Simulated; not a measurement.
The input, for the program:

```yaml
crystal:
  periodic: [false, false, false]
  atoms:
    - {symbol: F, position_ang: [0.000000, 0.000000, 0.000000]}
    - {symbol: Mg, position_ang: [0.000000, 0.000000, 6.092000]}
basis:
  gaussian: {orbitals: 6-31G}
magnetization: {spin_polarized: false, initial_magnetization: 1}
correlation: {active_space: {ras: {orbitals: [4, 1, 11], electrons: 9, max_holes: 3, max_particles: 3}, fixed_orbitals: true}}
output: {forces: true}
```

```sh
$ dft run in.yaml --threads 1 --pin off --events-out ev --progress --plain --max-ram 2393MiB
```

Log:

```
207 factors; integrals over basis functions are off by at most 1.3e-4 eV
mean field evaluation 1: about -8128.0900 eV, gradient 4.0e1 eV
mean field evaluation 2: about -8128.0900 eV, gradient 4.0e1 eV
mean field evaluation 4: about -8127.6667 eV, gradient 4.4e1 eV
mean field evaluation 8: about -8133.3340 eV, gradient 2.9e1 eV
mean field evaluation 16: about -8134.9929 eV, gradient 5.5e-6 eV
mean field evaluation 32: about -8134.9913 eV, gradient 4.2e-2 eV
mean field evaluation 64: about -8134.9925 eV, gradient 2.8e-3 eV
mean field evaluation 96: about -8134.9922 eV, gradient 3.4e-2 eV
mean field -8134.99294219 eV, -298.9554765291 hartree, gradient 2.9e-11 eV, S^2 0.750000; 7 other end points of the search recorded, 0 dependent functions left out
reference -8134.99294219 eV, -298.9554765291 hartree; 11, 10 occupied and 11, 12 virtual orbitals, 207 factors
state -8138.02146289 eV, -299.0667726123 hartree
the calculation of the forces begins
Total energy: -8138.02146289 eV, -299.0667726123 hartree
Atom 0 at     0.000000     0.000000     0.000000 Å, force    -0.000000    -0.000000     0.003338 eV/Å
Atom 1 at     0.000000     0.000000     6.092000 Å, force     0.000000    -0.000000    -0.003338 eV/Å
Dipole moment:    -0.000000     0.000000    -0.002780 e Å
```

Forces (eV/Å):
```
F    0.000  0.000  0.003
Mg   0.000  0.000 -0.003
```

Ran on 1 thread of INTEL XEON PLATINUM 8581C, shared host: 1.6 s wall, 0.18 GiB peak host memory.

Hardware used: one thread of Intel Xeon Platinum 8581C. The machine was shared with other jobs. The program was a development build.
